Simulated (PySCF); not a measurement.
**One shape, several levels: C6H14 (hexane)**

Wanted: a comparison of 4 runs (B3LYP/6-31G*, M06-2X/6-31G*, PBE0/6-31G*, r2SCAN/6-31G*) of C6H14 (hexane). Input form: a Python script.

The calculation is run with PySCF 2.14.0.

### 1 The molecule

C6H14: 20 atoms, total charge 0, spin state singlet. As SMILES, `CCCCCC`. The coordinates come from a GFN2-xTB relaxation. This is one conformer, not always the lowest.

Some bond lengths: C1–C2 1.524 Å, C2–C3 1.529 Å, C3–C4 1.528 Å, C4–C5 1.529 Å, C5–C6 1.524 Å, C1–H7 1.087 Å, C1–H8 1.088 Å, C1–H9 1.088 Å, C2–H10 1.093 Å, C2–H11 1.093 Å, C3–H12 1.091 Å, C3–H13 1.093 Å, C4–H14 1.093 Å, C4–H15 1.091 Å, C5–H16 1.093 Å, C5–H17 1.093 Å. Some angles: C1–C2–C3 113.2°, C2–C3–C4 113.0°, C3–C4–C5 113.1°, C4–C5–C6 113.1°, C1–C2–H10 108.8°, C1–C2–H11 109.4°, C3–C2–H10 108.5°, C3–C2–H11 109.3°, C2–C1–H7 111.0°, C2–C1–H8 110.3°.

### 2 The energy at B3LYP/6-31G(d) (spherical functions) (run 1)

The input, job.py:

```python
from pyscf import gto, dft

molecule = gto.Mole()
molecule.atom = '''
C   -1.787810  -1.884780  -0.319350
C   -0.384040  -1.968910   0.268600
C    0.465340  -0.730960  -0.023330
C   -0.036610   0.521450   0.693380
C    0.928040   1.702520   0.582950
C    1.049400   2.246070  -0.836150
H   -2.353940  -1.077010   0.136740
H   -2.326040  -2.814350  -0.147400
H   -1.740540  -1.710080  -1.392210
H    0.120490  -2.843240  -0.150010
H   -0.451840  -2.114000   1.349450
H    0.480070  -0.560280  -1.101100
H    1.491470  -0.928810   0.297290
H   -0.179090   0.285240   1.751330
H   -1.004370   0.818380   0.285660
H    0.574040   2.503360   1.237070
H    1.914580   1.397820   0.940550
H    1.486630   1.506180  -1.501100
H    0.070420   2.521790  -1.222770
H    1.683820   3.129590  -0.849590
'''
molecule.basis = '6-31g*'
molecule.max_memory = 1860
molecule.spin = 0
molecule.verbose = 3
molecule.charge = 0
molecule.build()

mf = dft.RKS(molecule, xc='b3lyp')
mf.conv_tol = 1e-10
mf.grids.level = 5
mf.kernel()
if not mf.converged:
    mf = mf.newton().run(mf.mo_coeff, mf.mo_occ)

etot = mf.e_tot
print('E = %.10f Eh' % etot)
```

Command:

```bash
$ OMP_NUM_THREADS=1 python job.py
```

The program printed:

```text
converged SCF energy = -237.077035333554
E = -237.0770353336 Eh
```

It took 44 s on 1 thread of Intel Xeon at 2.70GHz, shared host; peak memory 0.63 GiB.

### 3 The energy at M06-2X/6-31G(d) (spherical functions) (run 2)

The input, calc.py:

```python
from pyscf import gto, dft

mol = gto.Mole()
mol.atom = '''
C   -1.787810  -1.884780  -0.319350
C   -0.384040  -1.968910   0.268600
C    0.465340  -0.730960  -0.023330
C   -0.036610   0.521450   0.693380
C    0.928040   1.702520   0.582950
C    1.049400   2.246070  -0.836150
H   -2.353940  -1.077010   0.136740
H   -2.326040  -2.814350  -0.147400
H   -1.740540  -1.710080  -1.392210
H    0.120490  -2.843240  -0.150010
H   -0.451840  -2.114000   1.349450
H    0.480070  -0.560280  -1.101100
H    1.491470  -0.928810   0.297290
H   -0.179090   0.285240   1.751330
H   -1.004370   0.818380   0.285660
H    0.574040   2.503360   1.237070
H    1.914580   1.397820   0.940550
H    1.486630   1.506180  -1.501100
H    0.070420   2.521790  -1.222770
H    1.683820   3.129590  -0.849590
'''
mol.spin = 0
mol.verbose = 3
mol.basis = '6-31g*'
mol.max_memory = 1860
mol.build()

mf = dft.RKS(mol)
mf.xc = 'm06-2x'
mf.grids.level = 5
mf.conv_tol = 1e-10
mf.kernel()
if not mf.converged:
    mf = mf.newton().run(mf.mo_coeff, mf.mo_occ)

e_final = mf.e_tot
print('E(%s) = %.9f' % ('M06-2X', e_final))
```

Command:

```bash
$ OMP_NUM_THREADS=1 python calc.py
```

The program printed:

```text
converged SCF energy = -236.938112955933
E(M06-2X) = -236.938112956
```

It took 72 s on 1 thread of Intel Xeon at 2.70GHz, shared host; peak memory 0.68 GiB.

Run 3 isn't shown in full; the table further down has it.

### 4 A single-point energy at r2SCAN/6-31G(d) (spherical functions) (run 4)

The input, calc.py:

```python
from pyscf import gto, dft

mol = gto.M(
    atom='''
C       -1.787810      -1.884780      -0.319350
C       -0.384040      -1.968910       0.268600
C        0.465340      -0.730960      -0.023330
C       -0.036610       0.521450       0.693380
C        0.928040       1.702520       0.582950
C        1.049400       2.246070      -0.836150
H       -2.353940      -1.077010       0.136740
H       -2.326040      -2.814350      -0.147400
H       -1.740540      -1.710080      -1.392210
H        0.120490      -2.843240      -0.150010
H       -0.451840      -2.114000       1.349450
H        0.480070      -0.560280      -1.101100
H        1.491470      -0.928810       0.297290
H       -0.179090       0.285240       1.751330
H       -1.004370       0.818380       0.285660
H        0.574040       2.503360       1.237070
H        1.914580       1.397820       0.940550
H        1.486630       1.506180      -1.501100
H        0.070420       2.521790      -1.222770
H        1.683820       3.129590      -0.849590
''',
    basis='6-31g*',
    charge=0,
    verbose=3,
    max_memory=1860,
)

calc0 = dft.RKS(mol)
calc0.xc = 'r2scan'
calc0.grids.level = 5
calc0.conv_tol = 1e-10
calc0.kernel()
if not calc0.converged:
    calc0 = calc0.newton().run(calc0.mo_coeff, calc0.mo_occ)

etot = calc0.e_tot
print('E = %.10f Eh' % etot)
```

Command:

```bash
$ OMP_NUM_THREADS=1 python calc.py
```

The program printed:

```text
converged SCF energy = -236.904449765814
E = -236.9044497658 Eh
```

Wall time 75 s (1 thread of Intel Xeon at 2.70GHz, shared host); peak memory 0.68 GiB.

### 5 All runs side by side

| run | level | energy (Eh) | dipole moment (D) | HOMO energy (eV) | LUMO energy (eV) | wall time |
| --- | --- | --- | --- | --- | --- | --- |
| 1 | B3LYP/6-31G* (spherical functions) | -237.077035 | 0.05 | -8.20 | 2.51 | 44 s |
| 2 | M06-2X/6-31G* (spherical functions) | -236.938113 | 0.06 | -9.74 | 3.59 | 72 s |
| 3 | PBE0/6-31G* (spherical functions) | -236.773750 | 0.06 | -8.44 | 2.84 | 47 s |
| 4 | r2SCAN/6-31G* (spherical functions) | -236.904450 | 0.05 | -7.34 | 2.39 | 75 s |

### 6 What came out

| quantity | value |
| --- | --- |
| run 4: total energy | -236.90445 Eh |
| run 4: dipole moment | 0.05 D |
| run 4: HOMO energy | -7.34 eV |
| run 4: LUMO energy | 2.39 eV |
| run 4: HOMO–LUMO gap | 9.73 eV |

What this shows: The dipole moment (its size) runs from 0.05 D (B3LYP/6-31G*) to 0.06 D (PBE0/6-31G*). The HOMO–LUMO gap runs from 9.73 eV (r2SCAN/6-31G*) to 13.33 eV (M06-2X/6-31G*). Totals of different functionals can't be ranked against each other. All runs together took 4 min, the longest 75 s.
